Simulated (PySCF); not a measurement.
Bonds (- single, = double, # triple, : aromatic): C1=C2 1.336 Å, C2-P3 1.821 Å, P3-C4 1.857 Å. C1 carries H5, H6; C2 carries H7; P3 carries H8; C4 carries H9, H10, H11. H5 is cis to P3; H6 is trans to P3.

Geometry: PBE0-D3(BJ)/def2-SVP; GIAO shifts from PySCF 2.14.0 with density-fitted response routines, gas phase, non-relativistic, averaged over equivalent atoms.

At PBE/pcSseg-2 (249 basis functions, 20 s wall time on 1 thread of an Intel Xeon 6975P-C, shared host):
```tsv
atoms	δ (ppm)
C2	152.1
C1	129.6
C4	9.8
P3	-69.1
H7	6.51
H5	5.88
H6	5.74
H8	4.20
H9/H10/H11	1.20
```

Scale: TMS for $^{13}$C (σref 179.39) and $^{1}$H (σref 31.18); $^{31}$P (σref 281.80) vs H3PO4 (reference shieldings calculated alike).

Q: Estimate the result of repeating the calculation with B97-D/pcSseg-2.

A: 
```csv
atoms,δ at B97-D/pcSseg-2,change
C2,147.0,-5.1
C1,124.8,-4.8
C4,10.9,+1.1
P3,-56.2,+12.9
H7,6.37,-0.14
H5,5.78,-0.10
H6,5.66,-0.08
H8,4.12,-0.08
H9/H10/H11,1.22,+0.02
```

Shifts are taken against calculated references (same method and geometry level): $^{13}$C (179.03 ppm) and $^{1}$H (31.40 ppm) vs TMS; $^{31}$P (294.57 ppm) vs H3PO4.

The largest change is at P3 (phosphorus bonded to 2 C, H). Cost: 249 basis functions, 21 s wall time on 1 thread of an Intel Xeon 6975P-C, shared host. The order of the carbon signals is the same at both levels.

Experimental scales use liquid or dissolved standards, which lie at an offset from isolated H3PO4.
